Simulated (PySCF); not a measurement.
# C6H8 (SMILES C=C1CCC1=C): levels of theory compared

Wanted: a comparison of 6 runs (BHLYP/6-31G*, BLYP/6-31G*, M06-L/6-31G*, PBE/6-31G*, PBE0/6-31G*, r2SCAN/6-31G*) of C6H8. 

Program for the calculation: PySCF 2.14.0.

1 further run of the same task is left out (set aside as unsound or not needed).

### 1 Starting point

C6H8: 14 atoms, total charge 0, spin state singlet. SMILES: `C=C1CCC1=C`. The C1–H7 distance was set to 1.616 Å, away from the relaxed value. At this shape a bond of the SMILES string is far longer than usual.

Bond lengths: C1–C2 1.323 Å, C2–C3 1.510 Å, C3–C4 1.544 Å, C2–C5 1.464 Å, C4–C5 1.510 Å, C5–C6 1.323 Å, C1–H8 1.077 Å, C3–H9 1.089 Å, C3–H10 1.089 Å, C4–H11 1.089 Å, C4–H12 1.089 Å, C6–H13 1.077 Å, C6–H14 1.078 Å. Some angles: C1–C2–C3 133.8°, C1–C2–C5 134.7°, C3–C2–C5 91.5°, C2–C3–C4 88.5°, C3–C4–C5 88.5°, C2–C5–C4 91.5°, C2–C5–C6 134.7°, C4–C5–C6 133.8°, C2–C1–H8 121.6°, C2–C3–H9 114.4°. A long bond or contact: C1–H7 1.616 Å.

### 2 A single-point energy at BHLYP/6-31G(d) (spherical functions) (run 1)

Input file calc.py:

```python
from pyscf import gto, dft

mol = gto.M(
    atom='''
C     -1.099118    -0.536279     1.237750
C     -0.327488    -0.074169     0.267410
C      1.089282    -0.363029    -0.168690
C      0.911072     0.678571    -1.295010
C     -0.497058     0.911761    -0.801160
C     -1.484998     1.700561    -1.191310
H     -0.575840    -1.661030     2.273400
H     -2.107388    -0.183429     1.372920
H      1.847772    -0.112539     0.571380
H      1.254832    -1.383769    -0.510610
H      1.562522     1.548061    -1.221690
H      0.972612     0.276631    -2.305330
H     -2.434968     1.707481    -0.684110
H     -1.378798     2.365141    -2.032800
''',
    charge=0,
    spin=0,
    basis='6-31g*',
    max_memory=1860,
    verbose=3,
)

mf = dft.RKS(mol)
mf.xc = 'bhandhlyp'
mf.conv_tol = 1e-10
mf.grids.level = 5
mf.kernel()
if not mf.converged:
    mf = mf.newton().run(mf.mo_coeff, mf.mo_occ)

etot = mf.e_tot
print('E(%s) = %.9f' % ('BHLYP', etot))
```

Command:

```console
OMP_NUM_THREADS=1 python calc.py
```

The program printed:

```text
converged SCF energy = -233.140908691774
E(BHLYP) = -233.140908692
```

Run time: 33 s. Hardware: 1 thread of Arm Neoverse V2, shared host; peak memory 0.53 GiB.

### 3 The energy at BLYP/6-31G(d) (spherical functions) (run 2)

Input file geometry.xyz:

```xyz
14

C     -1.099118    -0.536279     1.237750
C     -0.327488    -0.074169     0.267410
C      1.089282    -0.363029    -0.168690
C      0.911072     0.678571    -1.295010
C     -0.497058     0.911761    -0.801160
C     -1.484998     1.700561    -1.191310
H     -0.575840    -1.661030     2.273400
H     -2.107388    -0.183429     1.372920
H      1.847772    -0.112539     0.571380
H      1.254832    -1.383769    -0.510610
H      1.562522     1.548061    -1.221690
H      0.972612     0.276631    -2.305330
H     -2.434968     1.707481    -0.684110
H     -1.378798     2.365141    -2.032800
```

Input file input.py:

```python
from pyscf import gto, dft

mol = gto.M(
    atom='geometry.xyz',
    spin=0,
    charge=0,
    max_memory=1860,
    verbose=3,
    basis='6-31g*',
)

mf = dft.RKS(mol, xc='blyp')
mf.grids.level = 5
mf.conv_tol = 1e-10
mf.kernel()
if not mf.converged:
    mf = mf.newton().run(mf.mo_coeff, mf.mo_occ)

e_tot = mf.e_tot
print('Final energy', e_tot)
```

Command:

```console
OMP_NUM_THREADS=1 python input.py
```

The program printed:

```text
converged SCF energy = -233.173575216546
Final energy -233.1735752165456
```

It took 37 s on 1 thread of Arm Neoverse V2, shared host; peak memory 0.53 GiB.

Runs 3 to 5 aren't shown in full; the table further down has their settings and results.

### 4 A single-point energy at r2SCAN/6-31G(d) (spherical functions) (run 6)

calc.py: that of step 2 with these lines changed.

```diff
@@ -2,3 +2,3 @@
 
-mol = gto.M(
+molecule = gto.M(
     atom='''
@@ -19,11 +19,8 @@
 ''',
-    charge=0,
-    spin=0,
+    verbose=3,
     basis='6-31g*',
     max_memory=1860,
-    verbose=3,
 )
 
-mf = dft.RKS(mol)
-mf.xc = 'bhandhlyp'
+mf = dft.RKS(molecule, xc='r2scan')
 mf.conv_tol = 1e-10
@@ -34,3 +31,3 @@
 
-etot = mf.e_tot
-print('E(%s) = %.9f' % ('BHLYP', etot))
+energy = mf.e_tot
+print('E = %.10f Eh' % energy)
```

Command:

```console
OMP_NUM_THREADS=1 python calc.py
```

The program printed:

```text
converged SCF energy = -233.146131882504
E = -233.1461318825 Eh
```

Run time: 74 s. Hardware: 1 thread of Arm Neoverse V2, shared host; peak memory 0.58 GiB.

### 5 Overview of the runs

```csv
run,level,energy (Eh),dipole moment (D),HOMO energy (eV),LUMO energy (eV),wall time
1,BHLYP/6-31G* (spherical functions),-233.140909,0.76,-7.28,0.40,33 s
2,BLYP/6-31G* (spherical functions),-233.173575,0.83,-5.12,-1.40,37 s
3,M06-L/6-31G* (spherical functions),-233.262385,0.82,-5.54,-1.50,79 s
4,PBE/6-31G* (spherical functions),-232.981108,0.79,-5.32,-1.60,37 s
5,PBE0/6-31G* (spherical functions),-233.011343,0.75,-6.40,-0.71,31 s
6,r2SCAN/6-31G* (spherical functions),-233.146132,0.82,-5.55,-1.53,74 s
```

### 6 Outcome

| quantity | value |
| --- | --- |
| run 6: total energy | -233.14613 Eh |
| run 6: dipole moment | 0.82 D |
| run 6: HOMO energy | -5.55 eV |
| run 6: LUMO energy | -1.53 eV |
| run 6: HOMO–LUMO gap | 4.02 eV |

What this shows: The dipole moment (its size) runs from 0.75 D (PBE0/6-31G*) to 0.83 D (BLYP/6-31G*). The HOMO–LUMO gap runs from 3.72 eV (BLYP/6-31G*) to 7.68 eV (BHLYP/6-31G*). Totals of different functionals can't be ranked against each other. All runs together took 4.8 min, the longest 79 s.
